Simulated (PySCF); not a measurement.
## Oscillator strengths, rates and cross-sections

Compound: 1-chloro-1-fluoroethylene, C2H2ClF.
SMILES: `C=C(F)Cl`

Method used: TDDFT CAM-B3LYP/def2-SVPD, vertical, gas phase, core orbitals frozen in the response (PySCF). Geometry: GFN2-xTB; no solvent, vibrations or thermal averaging.

Computed singlets with f of 0.002 or more:

| state | ν̃ (cm⁻¹) | f |
| --- | --- | --- |
| S2 | 57460 | 0.347 |
| S3 | 59130 | 0.0070 |
| S5 | 67460 | 0.014 |
| S6 | 68180 | 0.010 |
| S8 | 72380 | 0.044 |

Q: Turn these into Einstein A coefficients, radiative lifetimes, transition dipoles and integrated cross-sections.

A: For one non-degenerate pair of states in vacuum, A = 0.6670 f ν̃² s⁻¹ with ν̃ in cm⁻¹, τ = 1/A, |μ|² = 3f / (2ΔE) in atomic units, and the integrated cross-section is ∫σ dE = 109.76 f Mb·eV.

```
state  A (s⁻¹)       τ  |μ| (D)  ∫σ dE (Mb·eV)
   S2  7.6×10⁸  1.3 ns     3.58             38
   S3  1.6×10⁷   61 ns     0.50           0.77
   S5  4.1×10⁷   24 ns     0.66            1.5
   S6  3.2×10⁷   31 ns     0.57            1.1
   S8  1.5×10⁸  6.6 ns     1.13            4.8
```

Only emission to the ground state at the vertical energy is counted.

Q: How much energy does a mole of photons resonant with S2 carry?

A: 7.124 eV × 96.485 = 687 kJ/mol (164 kcal/mol).

Q: What is the integrated cross-section of all computed states together?

A: Σf = 0.423 over S1 to S8, so 109.76 × Σf ≈ 46.4 Mb·eV.

Q: Which computed singlets stay under f = 0.002?

A: S1 (6.85 eV, f 0.0001), S4 (8.13 eV, f 0.0005) and S7 (8.80 eV, f 0.0010).

The TDDFT CAM-B3LYP/def2-SVPD run behind this (6 atoms in its input) took 6 s of wall time on one thread (processor not recorded).
